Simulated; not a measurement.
# One shape, several levels: CH5Al (SMILES [H][Al]([H])[CH3])

Aim: a comparison of 6 runs (UHF/STO-3G, UB3LYP/STO-3G, UPBE/STO-3G, RPA@PBE/STO-3G, BCCD(T)/STO-3G, UCCSD(T)/STO-3G) of CH5Al. 

The results are computed with an electronic-structure code.

## (1) The structure to begin with

CH5Al: 7 atoms, total charge 0, spin state singlet. As SMILES, `[H][Al]([H])[CH3]`. The H3–Al1 distance was set to 1.939 Å, away from the relaxed value.

Bond lengths: Al1–C4 1.985 Å, Al1–H2 1.551 Å, C4–H5 1.097 Å, C4–H6 1.098 Å, C4–H7 1.098 Å. Angles: Al1–C4–H5 113.2°, Al1–C4–H6 112.2°, Al1–C4–H7 112.2°, H2–Al1–C4 123.8°, H5–C4–H6 106.1°, H5–C4–H7 105.9°, H6–C4–H7 106.7°.

## (2) The energy at UHF/STO-3G (run 1)

File input.yaml:

```yaml
crystal:
  periodic: [false, false, false]
  atoms:
    - {symbol: Al, position_ang: [0.704585, 0.578543, 0.004656]}
    - {symbol: H, position_ang: [2.251955, 0.683293, 0.046966]}
    - {symbol: H, position_ang: [-0.157080, 2.315610, -0.032820]}
    - {symbol: C, position_ang: [-0.284455, -1.141977, 0.004746]}
    - {symbol: H, position_ang: [-0.406265, -1.571277, -0.997604]}
    - {symbol: H, position_ang: [-1.296895, -1.037727, 0.416326]}
    - {symbol: H, position_ang: [0.222235, -1.911077, 0.602696]}
basis:
  gaussian: {orbitals: STO-3G}
hamiltonian: {xc: hf}
accuracy: high
magnetization: {spin_polarized: true}
```

Run with:

```sh
$ dft run input.yaml --threads 1 --pin off --max-ram 2610MiB --events-out events.jsonl --progress --plain --runs-dir runs
```

What it wrote:

```text
Warning: RAYON_NUM_THREADS=1 ignored (pool sized by the plan → 1); use --threads N
Functional definition: HF
  name "HF"
  exchange = exact_x
  correlation = 0
334 factors; integrals over basis functions are off by at most 7.7e-9 eV
mean field evaluation 1: about -7597.8766 eV, gradient 1.0e1 eV
mean field evaluation 2: about -7597.9062 eV, gradient 1.0e1 eV
mean field evaluation 4: about -7599.0256 eV, gradient 5.4e-1 eV
mean field evaluation 8: about -7599.0271 eV, gradient 3.3e-5 eV
mean field -7599.02708863 eV, -279.2590947017 hartree, gradient 6.6e-8 eV, S^2 0.000000; 0 other end points of the search recorded, 0 dependent functions left out
reference -7599.02708863 eV, -279.2590947017 hartree; 12, 12 occupied and 7, 7 virtual orbitals, 334 factors
Total energy: -7599.02708863 eV, -279.2590947017 hartree
```

Wall time 0.1 s (1 thread of Arm Neoverse V2, shared host).

## (3) The energy at UB3LYP/STO-3G (run 2)

File run.yaml:

```yaml
crystal:
  periodic: [false, false, false]
  atoms:
    - {symbol: Al, position_ang: [0.704585, 0.578543, 0.004656]}
    - {symbol: H, position_ang: [2.251955, 0.683293, 0.046966]}
    - {symbol: H, position_ang: [-0.157080, 2.315610, -0.032820]}
    - {symbol: C, position_ang: [-0.284455, -1.141977, 0.004746]}
    - {symbol: H, position_ang: [-0.406265, -1.571277, -0.997604]}
    - {symbol: H, position_ang: [-1.296895, -1.037727, 0.416326]}
    - {symbol: H, position_ang: [0.222235, -1.911077, 0.602696]}
basis:
  gaussian: {orbitals: STO-3G}
hamiltonian: {xc: {name: B3LYP}}
magnetization: {spin_polarized: true}
accuracy: high
```

Run with:

```sh
$ dft run run.yaml --threads 1 --pin off --max-ram 2610MiB --events-out events.jsonl --progress --plain --runs-dir runs
```

What it wrote:

```text
Warning: RAYON_NUM_THREADS=1 ignored (pool sized by the plan → 1); use --threads N
Functional definition: B3LYP
  name "B3LYP"
  parameter a0 = 0.2
  parameter ax = 0.72
  parameter ac = 0.81
  exchange = (1 - a0 - ax)*slater_x + ax*b88_x + a0*exact_x
  correlation = (1 - ac)*vwn_rpa_c + ac*lyp_c
334 factors; integrals over basis functions are off by at most 7.7e-9 eV
mean field evaluation 1: about -7620.0262 eV, gradient 1.6e1 eV
mean field evaluation 2: about -7620.3814 eV, gradient 1.4e1 eV
mean field evaluation 4: about -7621.9368 eV, gradient 1.5e-1 eV
mean field evaluation 8: about -7621.8682 eV, gradient 1.0e-3 eV
mean field -7621.86815031 eV, -280.0984882360 hartree, gradient 2.3e-8 eV, S^2 0.000000; 0 other end points of the search recorded, 0 dependent functions left out
reference -7621.86818080 eV, -280.0984893565 hartree; 12, 12 occupied and 7, 7 virtual orbitals, 334 factors
Total energy: -7621.86818080 eV, -280.0984893565 hartree
```

It took 1.6 s on 1 thread of Arm Neoverse V2, shared host; peak memory 0.14 GiB.

Runs 3 to 5 aren't shown in full; the table further down has their settings and results.

## (4) The energy at UCCSD(T)/STO-3G (run 6)

File job.yaml:

```yaml
crystal:
  periodic: [false, false, false]
  atoms:
    - {symbol: Al, position_ang: [0.704585, 0.578543, 0.004656]}
    - {symbol: H, position_ang: [2.251955, 0.683293, 0.046966]}
    - {symbol: H, position_ang: [-0.157080, 2.315610, -0.032820]}
    - {symbol: C, position_ang: [-0.284455, -1.141977, 0.004746]}
    - {symbol: H, position_ang: [-0.406265, -1.571277, -0.997604]}
    - {symbol: H, position_ang: [-1.296895, -1.037727, 0.416326]}
    - {symbol: H, position_ang: [0.222235, -1.911077, 0.602696]}
basis:
  gaussian:
    orbitals: STO-3G
total_charge: 0
magnetization:
  spin_polarized: true
correlation:
  method: ccsd_t
  frozen_orbitals: {Al: 5, C: 1, H: 0}
accuracy: high
scf:
  omitted_lower_state_checks: [cluster_reference, increment]
```

Run with:

```sh
$ dft run job.yaml --threads 1 --pin off --max-ram 2610MiB --events-out events.jsonl --progress --plain --runs-dir runs
```

What it wrote:

```text
Warning: RAYON_NUM_THREADS=1 ignored (pool sized by the plan → 1); use --threads N
Functional definition: HF
  name "HF"
  exchange = exact_x
  correlation = 0
these checks for a lower state are left out or cut short: cluster_reference, increment
334 factors; integrals over basis functions are off by at most 7.7e-9 eV
mean field evaluation 1: about -7597.8766 eV, gradient 1.0e1 eV
mean field evaluation 2: about -7597.9062 eV, gradient 1.0e1 eV
mean field evaluation 4: about -7599.0256 eV, gradient 5.4e-1 eV
mean field evaluation 8: about -7599.0271 eV, gradient 3.3e-5 eV
mean field -7599.02708863 eV, -279.2590947017 hartree, gradient 6.6e-8 eV, S^2 0.000000; 0 other end points of the search recorded, 0 dependent functions left out
6 core orbitals not correlated: weight in the atoms' cores, before any rotation towards them, 0.999 or more for the frozen orbitals, at most 0.000 for the correlated occupied ones
reference -7599.02708863 eV, -279.2590947017 hartree; 6, 6 occupied and 7, 7 virtual orbitals, 334 factors
second order -2.52160674 eV of doubles, -0.00000000 eV of singles
cycle   1  -3.17351153 eV  change   -6.5e-1 eV  update   7.1e-2
cycle   2  -3.54276132 eV  change   -3.7e-1 eV  update   2.9e-2
cycle   3  -3.54777082 eV  change   -5.0e-3 eV  update   3.4e-3
cycle   4  -3.54870594 eV  change   -9.4e-4 eV  update   1.1e-3
cycle   5  -3.54912150 eV  change   -4.2e-4 eV  update   3.3e-4
cycle   6  -3.54902631 eV  change    9.5e-5 eV  update   1.0e-4
cycle   7  -3.54902808 eV  change   -1.8e-6 eV  update   3.3e-5
cycle   8  -3.54904291 eV  change   -1.5e-5 eV  update   8.7e-6
cycle   9  -3.54903744 eV  change    5.5e-6 eV  update   2.2e-6
cycle  10  -3.54903567 eV  change    1.8e-6 eV  update   6.3e-7
cycle  11  -3.54903506 eV  change    6.1e-7 eV  update   1.9e-7
cycle  12  -3.54903500 eV  change    5.7e-8 eV  update   5.5e-8
cycle  13  -3.54903506 eV  change   -5.4e-8 eV  update   2.4e-8
cycle  14  -3.54903424 eV  change    8.1e-7 eV  update   1.7e-7
cycle  15  -3.54903393 eV  change    3.2e-7 eV  update   6.7e-8
cycle  16  -3.54903384 eV  change    9.2e-8 eV  update   1.6e-8
cycle  17  -3.54903383 eV  change    7.5e-9 eV  update   3.1e-9
cycle  18  -3.54903383 eV  change    1.4e-9 eV  update   1.1e-9
cycle  19  -3.54903383 eV  change   3.1e-10 eV  update  3.6e-10
perturbative correction -0.02935257 eV, -0.0010786869 hartree
Total energy: -7602.60547502 eV, -279.3905979761 hartree
Checks for a lower state left out: cluster_reference, increment
```

It took 0.18 s on 1 thread of Arm Neoverse V2, shared host.

## (5) Overview of the runs

| run | level | frozen core orbitals | energy (Eh) | wall time |
| --- | --- | --- | --- | --- |
| 1 | UHF/STO-3G | – | -279.259095 | 0.1 s |
| 2 | UB3LYP/STO-3G | – | -280.098489 | 1.6 s |
| 3 | UPBE/STO-3G | – | -279.869167 | 1.8 s |
| 4 | RPA@PBE/STO-3G | 6 | -279.451697 | 1.6 s |
| 5 | BCCD(T)/STO-3G | 6 | -279.390586 | 0.14 s |
| 6 | UCCSD(T)/STO-3G | 6 | -279.390598 | 0.18 s |

## (6) Outcome

| quantity | value |
| --- | --- |
| run 6: total energy | -279.39060 Eh |
| run 6: correlation energy (6 core orbitals frozen) | -131.5 mEh |
| run 6: (T) correction | -1.08 mEh |
| run 6: T1 diagnostic | 0.009 |

In words: Below the UHF energy at the same shape and in the same basis (STO-3G): BCCD(T) -131.5 mEh; UCCSD(T) -131.5 mEh. Totals of different functionals can't be ranked against each other. In runs 1, 2, 3, 4, 5, 6 the basis is minimal, so dipoles, gaps and forces are rough. All runs together took 5.5 s, the longest 1.8 s.
